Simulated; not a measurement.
Results of PBE (PAW) for litharge PbO.

**Question.** Predict the interlayer binding energy, layer repeat distance and gap between the layers.

**Answer.** 
- interlayer binding energy: 3.5 meV/Å²
- layer repeat distance: 5.615 Å
- gap between the layers: 3.235 Å

Note: the cell comes from a level without a dispersion term, which matters for the spacing of layers, chains or molecules; the cell has widely spaced layers and the level no dispersion term, so the spacing and the interlayer binding energy both lack the dispersion attraction.

Spin–orbit coupling is not included.

The computed numbers hold no vibrational or temperature effects.
